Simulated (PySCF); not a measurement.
An unknown gives this computed stick spectrum. Computed, not measured: TDDFT B3LYP/def2-SVPD, vertical, gas phase, core orbitals frozen in the response (PySCF). Geometries: GFN2-xTB, one conformer each. The highest level found (7.60 eV, f 0.0007 so far) is left out, since the window may have cut off a degenerate partner.

| state | λ (nm) | f |
| --- | --- | --- |
| S1 | 339.1 | 0.0001 |
| S2 | 224.4 | 0.192 |
| S3 | 191.5 | 0.0084 |
| S4 | 179.6 | 0.0003 |
| S5 | 179.5 | 0.0014 |
| S6 | 176.0 | 0.0005 |
| S7 | 168.5 | 0.036 |

Triplets computed (Tamm–Dancoff): 3.20, 3.44, 5.83 eV.

Problem. Which structure fits? All have the formula C5H8O.
A. `C1C[C@@H]2O[C@@H]2C1`
B. `C(C)(C(=C)C)=O`
C. `COC1=C(C)C1`
D. `C=CO/C=C\C`
E. `CC(=O)C1CC1`

Solution. B. Its S1, at 3.66 eV, is the lowest among the candidates; the nearest of the others has S1 at 4.54 eV. S1 is HOMO→LUMO (98%). Löwdin shares by element: HOMO oxygen 63%, carbon 30% or more; LUMO carbon 62% or more, oxygen 20% (atoms not listed hold the other 17%). At the same level the other candidates give, for their lowest levels:
- `C1C[C@@H]2O[C@@H]2C1`: 176 nm (f 0.005); 163 nm (f 0.015); 162 nm (f 0.045); 160 nm (f 0.013); 154 nm (f 0.004); T1 6.92 eV; HOMO -7.37, LUMO 0.52 eV
- `CC(=O)C1CC1`: 273 nm (f 0.000); 188 nm (f 0.022); 177 nm (f 0.167); 177 nm (f 0.005); 170 nm (f 0.013); T1 4.02 eV; HOMO -7.03, LUMO -0.69 eV
- `C=CO/C=C\C`: 217 nm (f 0.020); 215 nm (f 0.320); 200 nm (f 0.243); 199 nm (f 0.005); 197 nm (f 0.005); T1 4.08 eV; HOMO -6.04, LUMO 0.15 eV
- `COC1=C(C)C1`: 235 nm (f 0.001); 205 nm (f 0.012); 197 nm (f 0.000); 191 nm (f 0.163); 183 nm (f 0.017); T1 4.49 eV; HOMO -5.91, LUMO 0.26 eV

Orbitals of the list HOMO-3 to LUMO+2 that lie within 0.01 eV of each other are written together with a slash and their weights summed (≥ marks a lower bound); for degenerate orbitals outside that list single weights are arbitrary.

Conformer computed: `[CH2:1]=[C:2]([CH3:3])[C:4]([CH3:5])=[O:6]`: C1–C2–C4–C5 -179°.

Run times: 5 timed runs behind this (TDDFT B3LYP/def2-SVPD; inputs of 14 atoms) took 21 to 48 s of wall time each (median 23 s), on one thread of Arm Neoverse V1 or Arm Neoverse V2 (where recorded). Some hosts were shared with other jobs.
